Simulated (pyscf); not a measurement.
PySCF, gas phase, ωB97X-D3(BJ)/def2-SVP geometries.

For the elementary gas-phase step water (H₂O) + HO–HfH(F)–F → HO–Hf(OH)(F)–F + hydrogen (H₂) (singlet surface; H–O, H–Hf broken, Hf–O, H–H formed), what barrier and reaction energy does ωB97M-D3(BJ)/def2-TZVP give, measured from the separated reactants?

ΔE‡ = -4.0 kcal/mol, ΔE = -35.6 kcal/mol. Zero-point energy shifts the barrier by -0.9 kcal/mol. It is a four-centre exchange, with an imaginary mode of 1065i cm⁻¹. On the reactant side the descent ends in an adduct with a Hf–O contact, 18.7 kcal/mol under the separated species and 12.4 kcal/mol under the saddle at ωB97X-D3(BJ)/def2-TZVP. At ωB97M-D3(BJ) the saddle lies under the separated reactants, which points to a path from their complex (located at ωB97X-D3(BJ) alone). What is counted as formed (Hf–O) is already present as a longer contact in the reactant adduct; forming that adduct is a step of its own. At the saddle there is also a short H–Hf contact that neither side keeps. At ωB97X-D3(BJ)/def2-TZVP the barrier from the zero used here is -6.3 kcal/mol. One saddle was located; it need not be the lowest between these sides. Elements past Kr carry the def2 core potentials, without spin-orbit coupling.
